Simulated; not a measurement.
# B2H4O: vertical energies of changing the electron count in Python

What does it cost to change the electron count of B2H4O? The task is vertical energies of changing the electron count, for B2H4O.

All numbers are computed with an electronic-structure code through its Python package. Level of theory: B3LYP/def2-TZVPP.

## Step 1: Starting point

Bond lengths: B1–B2 1.611 Å, B2–O3 1.440 Å, B1–H4 1.133 Å, B1–H5 1.242 Å, B2–H6 1.198 Å, O3–H7 1.026 Å. Angles: B1–B2–O3 117.6°, B1–B2–H6 121.2°, O3–B2–H6 121.2°, B2–B1–H4 122.6°, B2–B1–H5 119.6°, H4–B1–H5 117.8°, B2–O3–H7 105.6°.

b2h4o.xyz, read by the script:

```xyz
7

B    -0.88740    0.16100   -0.59430
B     0.29670    0.21880    0.49650
O     0.94390   -1.01960    0.84480
H    -1.19240   -0.79950   -1.11300
H    -1.48370    1.20450   -0.90850
H     0.62430    1.25450    1.00230
H     1.75980   -1.08780    0.22660
```

## Step 2: The script

File b2h4o_ip.py:

```python
"""Vertical ionisation energy of B2H4O."""

import dft as az


def single_point(molecule, charge=0, unpaired=0):
    calc = (
        molecule.calculation()
        .basis(gaussian="def2-TZVPP")
        .functional("b3lyp")
        .accuracy("medium")
    )
    if charge:
        calc = calc.charge(charge)
    if unpaired:
        calc = calc.spin("collinear", total=unpaired)
    return calc.run().report["free_energy_ev"]


def main() -> None:
    b2h4o = az.Crystal.molecule_from_extxyz("b2h4o.xyz")

    # delta-SCF style differences, no relaxation
    parent = single_point(b2h4o, 0, 0)
    cation = single_point(b2h4o, 1, 1)
    print(f"E(N)   = {parent:.5f} eV")
    print(f"E(N-1) = {cation:.5f} eV  (1 unpaired)")
    print(f"vertical ionisation energy {cation - parent:.3f} eV")


if __name__ == "__main__":
    main()
```

## Step 3: The run

The run is started by

```console
$ python b2h4o_ip.py
```

The program printed:

```text
E(N)   = -3465.01221 eV
E(N-1) = -3455.03579 eV  (1 unpaired)
vertical ionisation energy 9.976 eV
```

It took 7.2 s on 1 thread of Arm Neoverse V2, shared host; peak memory 0.3 GiB.

## Step 4: The runs side by side

One row for each of the 2 runs:

```
run            system  unpaired or total moment  energy (eV)  <S²>  SCF cycles  CPU time (s)
  1             B2H4O                   not set   -3465.0122  0.00          16           2.3
  2  B2H4O, charge +1                         1   -3455.0358  0.76          21           4.6
```

Totals carry meaning only in balanced differences at one level of theory.

## Step 5: What came out

| quantity | value |
| --- | --- |
| vertical ionisation energy | 9.976 eV |
| runs compared | 2 |

What this shows: The ionisation energy is a difference of two total energies at the neutral geometry. At this unrelaxed geometry removing an electron costs 9.98 eV. Reading the output:
- The geometry is a force-field or estimated start, not a minimum of this method, and the basis set is short of its limit. All parts are taken at fixed geometry, without zero-point energy. At an unrelaxed start these energies can be a whole eV from those at the minimum, and a small affinity can change sign.
- b3lyp holds the VWN-RPA fit, as in Gaussian; the form of ORCA and Turbomole is b3lyp5.
